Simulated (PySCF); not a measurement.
## 1,1-difluoroethane: bond dissociation enthalpies at several levels

Structure: `CC(F)F` (C2H4F2). Optimised structure (Å), atoms numbered from 1:
```
C    -0.7373   -0.2273    0.1056
C     0.6924    0.2038   -0.0372
F     1.3443   -0.6162   -0.8960
F     0.7511    1.4575   -0.5447
H    -1.2177   -0.2085   -0.8832
H    -0.7894   -1.2470    0.5110
H    -1.2746    0.4548    0.7784
H     1.2487    0.2003    0.9177
```

All levels share the PBE0-D3(BJ)/def2-SVP structures and the PBE0-D3(BJ)/def2-SVP thermal terms; only the single-point energies (PySCF) change. Values are bond dissociation enthalpies (298 K, kJ/mol).

```tsv
level	C1–C2	C2–H	C1–H	C2–F3	time
PBE-D3(BJ)/def2-TZVPD (grid 2)	392	395	423	511	45 s
ωB97X-D3(BJ)/def2-TZVP (grid 1)	403	412	435	499	20 s
M06-2X/def2-TZVP	405	415	435	508	–
M06-2X/aug-pcseg-1	414	414	430	512	51 s
```

Times are wall times for all single points of a level on 1 thread of Arm Neoverse V1, a shared host; the dash marks the run that also made the structures. PBE ran on a slower path of this set-up, which computes the density-fitting integrals anew in every SCF cycle while the other levels store them. So the times needn't show the usual order of cost, and those levels read slower than they are.

The widest spread is that of C1–C2: 21 kJ/mol, from 392 to 414.

Caveats: the order of C1–C2 and C2–H is undecided: the gaps lie inside the method's error (some 10 kJ/mol, one structure a species).

Differences come from unrounded values, so a last digit can differ from that of the printed terms.
